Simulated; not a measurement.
**SiH$_{4}$, singlet: stretch scan**

Starting geometry (PBE0/def2-TZVP stationary point for this spin, not checked as a minimum):

```yaml
atoms:
  - { symbol: Si, position_ang: [0.0000, 0.0000, 0.0000] }
  - { symbol: H, position_ang: [0.8558, 0.8587, 0.8568] }
  - { symbol: H, position_ang: [-0.8596, -0.8544, 0.8574] }
  - { symbol: H, position_ang: [-0.8547, 0.8555, -0.8611] }
  - { symbol: H, position_ang: [0.8584, -0.8599, -0.8531] }
```

From there H5 moves along the line of the two atoms named below, all else staying in place; atoms are numbered as listed. Energies are in kcal/mol, counted from the starting geometry at the same level.

Basis 6-31G. Only valence electrons are correlated (noble-gas cores frozen). R marks a restricted (for open shells ROHF) determinant, U an unrestricted one. Active spaces: valence = (8e, 8o) chosen from the atoms' valence shells.

Unrestricted rows (U) aren't spin-pure: their determinants' ⟨S²⟩ exceeds S(S+1) by up to 1.00, so they mix in states of higher spin. Runs in a small pair space aren't shown, since their orbitals change along the scan.

Full CI is exact within this basis and frozen core; it isn't the basis-set limit. The frozen core follows each run's orbitals, which can shift R against U totals by a few meV.

| distance Si1-H5 (Å) | full CI | unpaired electrons (full CI) | error RHF | error RMP2 | error UMP2 | error UCCSDT(Q) | error MRCISD (valence space) | error MRCISD+Q (valence space) |
| --- | --- | --- | --- | --- | --- | --- | --- | --- |
| 1.165 | 40.2 | 0.02 | -2.2 | -0.9 | -0.9 | 0.0 | 0.0 | 0.0 |
| 1.360 | 5.6 | 0.02 | -1.1 | -0.5 | -0.5 | 0.0 | 0.0 | 0.0 |
| 1.485 | 0.0 | 0.03 | 0.0 | 0.0 | 0.0 | 0.0 | 0.0 | 0.0 |
| 1.610 | 1.2 | 0.03 | 1.3 | 0.6 | 0.6 | 0.0 | 0.0 | 0.0 |
| 1.805 | 10.1 | 0.04 | 3.8 | 1.9 | 1.9 | 0.0 | 0.0 | 0.0 |
| 2.075 | 27.0 | 0.08 | 8.2 | 4.4 | 4.4 | 0.0 | 0.0 | 0.0 |
| 2.403 | 46.4 | 0.22 | 15.6 | 8.8 | 12.4 | 0.0 | 0.0 | 0.0 |
| 2.694 | 59.6 | 0.48 | 24.3 | 14.2 | 9.4 | 0.0* | 0.0 | 0.0 |
| 3.232 | 73.1 | 1.26 | 44.3 | 25.8 | 1.9 | 0.0* | -0.1 | 0.0 |
| 4.080 | 78.4 | 1.91 | 75.1 | 36.0 | -1.9 | 0.0* | -0.1 | 0.0 |
| 4.996 | 79.0 | 2.01 | 96.3 | 27.2 | -2.4 | 0.0 | -0.1 | 0.0 |

An asterisk marks runs whose energy the program itself flagged as in doubt.

Unpaired electrons are Σ n²(2−n)² over natural occupations. Errors are those of relative energies. In total energy the starting point itself misses full CI by: RHF 54.0, RMP2 15.4, UMP2 15.4, UCCSDT(Q) 0.0, MRCISD (valence space) 0.4, MRCISD+Q (valence space) 0.2 kcal/mol.

Spread of the error over the points with a reference, to 4.996 Å (largest less smallest): MRCISD+Q (valence space) 0.1, UCCSDT(Q) 0.1, MRCISD (valence space) 0.1, UMP2 14.8, RMP2 37.0, RHF 98.6 kcal/mol.

Going outwards, the relative energy of RMP2 first misses by more than 1.0 kcal/mol at 1.805 Å.

Going outwards, the relative energy of UMP2 first misses by more than 1.0 kcal/mol at 1.805 Å.

RHF keeps both spins in the same orbitals, so it can't give open-shell fragments and ends 96.3 kcal/mol too high at 4.996 Å. MRCISD+Q (valence space) stays parallel to the reference within 0.1 kcal/mol over the points shown.

Timing: 251 timed runs behind this (inputs of 5 atoms) took 0.13 to 45 s of wall time each (median 0.73 s), on one thread of Arm Neoverse V1. Of these: CCSD(T)/6-31G (16 runs), 0.21 to 0.85 s each; PBE/6-31G (11 runs), 0.33 to 1.7 s each; PBE0/6-31G (16 runs), 0.33 to 1.8 s each; CCSDT(Q)/6-31G (16 runs), 0.48 to 3.1 s each; CCSDTQ/6-31G (16 runs), 2 to 45 s each. Launch command: `dft run in.yaml --threads 1 --pin off --events-out ev --progress --plain --max-ram 2393MiB`. The times give a sense of scale, and aren't a controlled comparison. The hosts were shared, and the program was a development build.
